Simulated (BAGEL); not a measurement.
# HF/def2-SVP (density fitting with qzvpp-jkfit) run of [P5]− (SMILES p1pp[p-]p1)

What is the vertical singlet–triplet gap of [P5]− at HF/def2-SVP (density fitting with qzvpp-jkfit)? 

Program for the calculation: BAGEL 1.2.2.

8 further runs of the same task are left out: 7 that didn't finish, 1 set aside as unsound or not needed.

### 1 The molecule

[P5]−: 5 atoms, total charge -1, spin state singlet. As SMILES, `p1pp[p-]p1`. The coordinates come from a GFN2-xTB relaxation.

Bond lengths: P1–P2 2.093 Å, P2–P3 2.093 Å, P3–P4 2.093 Å, P1–P5 2.093 Å, P4–P5 2.093 Å. Angles: P1–P2–P3 108.0°, P2–P1–P5 108.0°, P2–P3–P4 108.0°, P3–P4–P5 108.0°, P1–P5–P4 108.0°.

### 2 A single-point energy at HF/def2-SVP (density fitting with qzvpp-jkfit)

Input file input.json:

```json
{ "bagel" : [

{
  "title" : "molecule",
  "basis" : "svp",
  "df_basis" : "qzvpp-jkfit",
  "angstrom" : "true",
  "geometry" : [
    { "atom" : "P", "xyz" : [    0.045680,    1.452700,    1.028120 ] },
    { "atom" : "P", "xyz" : [   -1.232390,   -0.186900,    1.271250 ] },
    { "atom" : "P", "xyz" : [   -0.807520,   -1.567790,   -0.242790 ] },
    { "atom" : "P", "xyz" : [    0.733620,   -0.782510,   -1.420750 ] },
    { "atom" : "P", "xyz" : [    1.260610,    1.084500,   -0.635830 ] }
  ]
},
{
  "title" : "hf",
  "charge" : -1
},
{
  "title" : "print",
  "file" : "orbitals.molden",
  "orbitals" : "true"
}

]}
```

The run is started by

```
$ BAGEL_NUM_THREADS=1 BAGEL input.json > input.out
```

Standard output:

```text
* using 1 threads per process

  ===============================================================
  ===============================================================

  *** Geometry ***

  { "atom" : "P", "xyz" : [      0.086323,      2.745205,      1.942865 ] },
  { "atom" : "P", "xyz" : [     -2.328880,     -0.353190,      2.402314 ] },
  { "atom" : "P", "xyz" : [     -1.525992,     -2.962694,     -0.458807 ] },
  { "atom" : "P", "xyz" : [      1.386341,     -1.478730,     -2.684828 ] },
  { "atom" : "P", "xyz" : [      2.382208,      2.049408,     -1.201545 ] },

  Number of auxiliary basis functions:      640

  Since a DF basis is specified, we compute 2- and 3-index integrals:
    o Being stored without compression. Storage requirement is 0.041 GB

  Number of basis functions:       90
  Number of electrons      :       75

    * METHOD: MOLECULE                             0.33

  *** RHF ***

  === Nuclear Repulsion ===
   460.2629754037

      * DIIS with orbital gradients will be used.

  === RHF iteration (svp) ===
      0      -1703.19535270          0.00406897           0.15
      1      -1703.22495451          0.00149346           0.14
      2      -1703.23016559          0.00034497           0.16
      3      -1703.23032240          0.00008112           0.14
      4      -1703.23033215          0.00001680           0.14
      5      -1703.23033272          0.00000322           0.14
      6      -1703.23033276          0.00000068           0.14
      7      -1703.23033276          0.00000036           0.14
      8      -1703.23033276          0.00000012           0.14
      9      -1703.23033276          0.00000002           0.15
     10      -1703.23033276          0.00000001           0.14
    * SCF iteration converged.

    * Permanent dipole moment:
           (   -0.000000,     0.000001,     0.000001) a.u.

    * METHOD: HF                                   1.82

    * METHOD: PRINT                                0.01

  ===============================================================
```

It took 2.4 s on 1 thread of Arm Neoverse V2, shared host; peak memory 0.18 GiB.

### 3 The triplet at the same level

input.json: that of step 2 with these lines changed.

```diff
@@ -16,4 +16,5 @@
 {
-  "title" : "hf",
-  "charge" : -1
+  "title" : "uhf",
+  "charge" : -1,
+  "nopen" : 2
 },
```

The run is started by

```
$ BAGEL_NUM_THREADS=1 BAGEL input.json > input.out
```

Standard output:

```text
* using 1 threads per process

  ===============================================================
  ===============================================================

  *** Geometry ***

  { "atom" : "P", "xyz" : [      0.086323,      2.745205,      1.942865 ] },
  { "atom" : "P", "xyz" : [     -2.328880,     -0.353190,      2.402314 ] },
  { "atom" : "P", "xyz" : [     -1.525992,     -2.962694,     -0.458807 ] },
  { "atom" : "P", "xyz" : [      1.386341,     -1.478730,     -2.684828 ] },
  { "atom" : "P", "xyz" : [      2.382208,      2.049408,     -1.201545 ] },

  Number of auxiliary basis functions:      640

  Since a DF basis is specified, we compute 2- and 3-index integrals:
    o Being stored without compression. Storage requirement is 0.041 GB

  Number of basis functions:       90
  Number of electrons      :       75

    * METHOD: MOLECULE                             0.33

  *** Open-shell HF ***

  === Nuclear Repulsion ===
   460.2629754037

      * DIIS with orbital gradients will be used.

  === UHF iteration (svp) ===
      0      -1703.04716402          0.00985056           0.30
      1      -1703.08245731          0.00692558           0.34
      2      -1703.09044794          0.00634436           0.30
      3      -1703.10413811          0.00147963           0.30
      4      -1703.10911990          0.00103545           0.33
      5      -1703.11226458          0.00093982           0.31
      6      -1703.11732788          0.00055141           0.29
      7      -1703.11922189          0.00036791           0.29
      8      -1703.11930128          0.00024322           0.29
      9      -1703.11959225          0.00014137           0.31
     10      -1703.11961529          0.00012253           0.29
     11      -1703.11967414          0.00004562           0.29
     12      -1703.11969734          0.00003543           0.29
     13      -1703.11970933          0.00002874           0.29
     14      -1703.11972216          0.00002539           0.29
     15      -1703.11972918          0.00002205           0.30
[... 65 lines of this table left out ...]
     81      -1703.11979663          0.00000001           0.29
     82      -1703.11979663          0.00000001           0.29
     83      -1703.11979663          0.00000001           0.29
     84      -1703.11979663          0.00000001           0.29
     85      -1703.11979663          0.00000001           0.29
     86      -1703.11979663          0.00000001           0.29
     87      -1703.11979663          0.00000001           0.29
     88      -1703.11979663          0.00000001           0.29
    * SCF iteration converged.

    * S^2 (UHF) is 2.3127

    * Permanent dipole moment:
           (   -0.016488,    -0.511351,    -0.361327) a.u.

    * METHOD: UHF                                 26.19

    * METHOD: PRINT                                0.01

  ===============================================================
```

Wall time 27 s (1 thread of Arm Neoverse V2, shared host); peak memory 0.18 GiB.

### 4 Summary of results

At HF/def2-SVP (density fitting with qzvpp-jkfit):

| quantity | value |
| --- | --- |
| singlet: total energy | -1703.23033 Eh |
| singlet: HOMO energy | -3.82 eV |
| singlet: LUMO energy | 5.54 eV |
| singlet: HOMO–LUMO gap (to an unbound level, set by the basis) | 9.36 eV |
| triplet: total energy | -1703.11980 Eh |
| triplet: ⟨S²⟩ | 2.313 |
| vertical energy of the triplet above the singlet | 3.008 eV |

At this shape the triplet lies 3.01 eV (69 kcal/mol) above the singlet. ⟨S²⟩ (triplet) is 2.31 where a pure triplet has 2.00: the reference is spin-contaminated.
